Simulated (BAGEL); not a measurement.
# C4H6O2 (vinyl acetate): HF/def2-SVP (density fitting with cc-pvqz-jkfit)

What is the vertical ionisation energy of C4H6O2 (vinyl acetate) at HF/def2-SVP (density fitting with cc-pvqz-jkfit)? 

Program for the calculation: BAGEL 1.2.2.

1 further run of the same task is left out (it didn't finish). Runs told in other sessions of the task aren't counted.

## (1) Starting point

The species is C4H6O2 (12 atoms), meant as a singlet with charge 0. SMILES: `C=COC(C)=O`. The shape is that of a PBE0-D4/def2-TZVP optimisation. This is one conformer, not always the lowest.

Bond lengths: C1–C2 1.321 Å, C2–O3 1.371 Å, O3–C4 1.359 Å, C4–C5 1.494 Å, C4–O6 1.197 Å, C1–H7 1.083 Å, C1–H8 1.081 Å, C2–H9 1.082 Å, C5–H10 1.092 Å, C5–H11 1.092 Å, C5–H12 1.087 Å. Some angles: C1–C2–O3 120.2°, C2–O3–C4 117.9°, O3–C4–C5 110.1°, O3–C4–O6 123.7°, C5–C4–O6 126.2°, C1–C2–H9 125.2°, O3–C2–H9 114.6°, C2–C1–H7 121.8°, C2–C1–H8 119.4°, C4–C5–H10 109.8°.

## (2) A single-point energy at HF/def2-SVP (density fitting with cc-pvqz-jkfit)

The input, hf.json:

```json
{ "bagel": [

{
  "title": "molecule",
  "basis": "svp",
  "df_basis": "cc-pvqz-jkfit",
  "angstrom": true,
  "geometry": [
    { "atom": "C", "xyz": [      -0.556900,      -2.470210,      -0.102110 ] },
    { "atom": "C", "xyz": [      -0.484780,      -1.276220,       0.457490 ] },
    { "atom": "O", "xyz": [       0.039020,      -0.217470,      -0.239350 ] },
    { "atom": "C", "xyz": [       0.091640,       0.989530,       0.383580 ] },
    { "atom": "C", "xyz": [       0.688650,       2.012290,      -0.527130 ] },
    { "atom": "O", "xyz": [      -0.292210,       1.177020,       1.501360 ] },
    { "atom": "H", "xyz": [      -0.210230,      -2.647980,      -1.112260 ] },
    { "atom": "H", "xyz": [      -0.972180,      -3.295580,       0.458680 ] },
    { "atom": "H", "xyz": [      -0.813730,      -1.036790,       1.460560 ] },
    { "atom": "H", "xyz": [       0.091450,       2.090070,      -1.437670 ] },
    { "atom": "H", "xyz": [       1.692740,       1.702560,      -0.823080 ] },
    { "atom": "H", "xyz": [       0.726510,       2.972770,      -0.020090 ] }
  ]
},

{
  "title": "hf",
  "charge": 0
},

{
  "title": "print",
  "file": "orbitals.molden",
  "orbitals": true
}

]}
```

On the command line:

```console
$ BAGEL_NUM_THREADS=1 BAGEL hf.json > hf.out
```

The log of the run:

```text
* using 1 threads per process

  ===============================================================
  ===============================================================

  *** Geometry ***

  { "atom" : "C", "xyz" : [     -1.052388,     -4.668020,     -0.192960 ] },
  { "atom" : "C", "xyz" : [     -0.916101,     -2.411706,      0.864531 ] },
  { "atom" : "O", "xyz" : [      0.073737,     -0.410959,     -0.452306 ] },
  { "atom" : "C", "xyz" : [      0.173175,      1.869941,      0.724861 ] },
  { "atom" : "C", "xyz" : [      1.301360,      3.802677,     -0.996131 ] },
  { "atom" : "O", "xyz" : [     -0.552197,      2.224245,      2.837159 ] },
  { "atom" : "H", "xyz" : [     -0.397277,     -5.003957,     -2.101867 ] },
  { "atom" : "H", "xyz" : [     -1.837154,     -6.227744,      0.866780 ] },
  { "atom" : "H", "xyz" : [     -1.537727,     -1.959249,      2.760058 ] },
  { "atom" : "H", "xyz" : [      0.172815,      3.949660,     -2.716803 ] },
  { "atom" : "H", "xyz" : [      3.198815,      3.217372,     -1.555396 ] },
  { "atom" : "H", "xyz" : [      1.372905,      5.617721,     -0.037965 ] },

  Number of auxiliary basis functions:      942

  Since a DF basis is specified, we compute 2- and 3-index integrals:
    o Being stored without compression. Storage requirement is 0.098 GB

  Number of basis functions:      114
  Number of electrons      :       46

    * METHOD: MOLECULE                             1.09

  *** RHF ***

  === Nuclear Repulsion ===
   227.3281953671

      * DIIS with orbital gradients will be used.

  === RHF iteration (svp) ===
      0       -304.19697913          0.01506132           0.23
      1       -304.37771113          0.00936192           0.23
      2       -304.44684019          0.00188171           0.26
      3       -304.45044732          0.00077789           0.24
      4       -304.45108522          0.00017988           0.23
      5       -304.45114585          0.00009158           0.23
      6       -304.45116384          0.00003987           0.23
      7       -304.45116923          0.00001206           0.23
      8       -304.45116949          0.00000522           0.26
      9       -304.45116952          0.00000189           0.23
     10       -304.45116952          0.00000093           0.23
     11       -304.45116952          0.00000028           0.23
     12       -304.45116952          0.00000013           0.23
     13       -304.45116952          0.00000005           0.23
     14       -304.45116952          0.00000002           0.23
     15       -304.45116952          0.00000001           0.23
    * SCF iteration converged.

    * Permanent dipole moment:
           (   -0.259832,     0.010849,     0.684230) a.u.

    * METHOD: HF                                   4.21

    * METHOD: PRINT                                0.02

  ===============================================================
```

Run time: 5.7 s. Hardware: 1 thread of Arm Neoverse V2, shared host; peak memory 0.28 GiB.

## (3) The doublet cation at the same level

The input, job.json:

```json
{ "bagel": [

{
  "title": "molecule",
  "basis": "svp",
  "df_basis": "cc-pvqz-jkfit",
  "angstrom": "true",
  "geometry": [
    { "atom": "C", "xyz": [   -0.556900,   -2.470210,   -0.102110 ] },
    { "atom": "C", "xyz": [   -0.484780,   -1.276220,    0.457490 ] },
    { "atom": "O", "xyz": [    0.039020,   -0.217470,   -0.239350 ] },
    { "atom": "C", "xyz": [    0.091640,    0.989530,    0.383580 ] },
    { "atom": "C", "xyz": [    0.688650,    2.012290,   -0.527130 ] },
    { "atom": "O", "xyz": [   -0.292210,    1.177020,    1.501360 ] },
    { "atom": "H", "xyz": [   -0.210230,   -2.647980,   -1.112260 ] },
    { "atom": "H", "xyz": [   -0.972180,   -3.295580,    0.458680 ] },
    { "atom": "H", "xyz": [   -0.813730,   -1.036790,    1.460560 ] },
    { "atom": "H", "xyz": [    0.091450,    2.090070,   -1.437670 ] },
    { "atom": "H", "xyz": [    1.692740,    1.702560,   -0.823080 ] },
    { "atom": "H", "xyz": [    0.726510,    2.972770,   -0.020090 ] }
  ]
},
{ "title": "uhf", "charge": 1, "nopen": 1 },
{ "title": "print", "file": "orbitals.molden", "orbitals": "true" }

]}
```

On the command line:

```console
$ BAGEL_NUM_THREADS=1 BAGEL job.json > job.out
```

The log of the run:

```text
* using 1 threads per process

  ===============================================================
  ===============================================================

  *** Geometry ***

  { "atom" : "C", "xyz" : [     -1.052388,     -4.668020,     -0.192960 ] },
  { "atom" : "C", "xyz" : [     -0.916101,     -2.411706,      0.864531 ] },
  { "atom" : "O", "xyz" : [      0.073737,     -0.410959,     -0.452306 ] },
  { "atom" : "C", "xyz" : [      0.173175,      1.869941,      0.724861 ] },
  { "atom" : "C", "xyz" : [      1.301360,      3.802677,     -0.996131 ] },
  { "atom" : "O", "xyz" : [     -0.552197,      2.224245,      2.837159 ] },
  { "atom" : "H", "xyz" : [     -0.397277,     -5.003957,     -2.101867 ] },
  { "atom" : "H", "xyz" : [     -1.837154,     -6.227744,      0.866780 ] },
  { "atom" : "H", "xyz" : [     -1.537727,     -1.959249,      2.760058 ] },
  { "atom" : "H", "xyz" : [      0.172815,      3.949660,     -2.716803 ] },
  { "atom" : "H", "xyz" : [      3.198815,      3.217372,     -1.555396 ] },
  { "atom" : "H", "xyz" : [      1.372905,      5.617721,     -0.037965 ] },

  Number of auxiliary basis functions:      942

  Since a DF basis is specified, we compute 2- and 3-index integrals:
    o Being stored without compression. Storage requirement is 0.098 GB

  Number of basis functions:      114
  Number of electrons      :       46

    * METHOD: MOLECULE                             1.10

  *** Open-shell HF ***

  === Nuclear Repulsion ===
   227.3281953671

      * DIIS with orbital gradients will be used.

  === UHF iteration (svp) ===
      0       -303.88798386          0.02939796           0.52
      1       -304.05099168          0.01972194           0.55
      2       -304.09126283          0.01414399           0.53
      3       -304.13505421          0.00144464           0.55
      4       -304.13574682          0.00067772           0.52
      5       -304.13595055          0.00022208           0.52
      6       -304.13598962          0.00010342           0.52
      7       -304.13600557          0.00005151           0.53
      8       -304.13601571          0.00001643           0.54
      9       -304.13601927          0.00001026           0.57
[... 20 lines of this table left out ...]
     30       -304.13603216          0.00000002           0.51
     31       -304.13603216          0.00000002           0.47
     32       -304.13603216          0.00000002           0.54
     33       -304.13603216          0.00000001           0.53
    * SCF iteration converged.

    * S^2 (UHF) is 0.7612

    * Permanent dipole moment:
           (    0.360050,     2.702012,     0.762816) a.u.

    * METHOD: UHF                                 18.37

    * METHOD: PRINT                                0.02

  ===============================================================
```

It took 20 s on 1 thread of Arm Neoverse V2, shared host; peak memory 0.28 GiB.

## (4) Results

Level: HF/def2-SVP (density fitting with cc-pvqz-jkfit).

```
                                          quantity          value
                      singlet C4H6O2: total energy  -304.45117 Eh
                     singlet C4H6O2: dipole moment         1.86 D
                       singlet C4H6O2: HOMO energy       -9.93 eV
                       singlet C4H6O2: LUMO energy        4.10 eV
                     singlet C4H6O2: HOMO–LUMO gap       14.02 eV
                      doublet cation: total energy  -304.13603 Eh
                              doublet cation: ⟨S²⟩          0.761
vertical ionisation energy (to the doublet cation)       8.575 eV
```

**Reading.** Removing an electron at fixed nuclei costs 8.58 eV (827 kJ/mol). The negative HOMO energy of the first species, 9.93 eV, lies 1.35 eV above that difference.
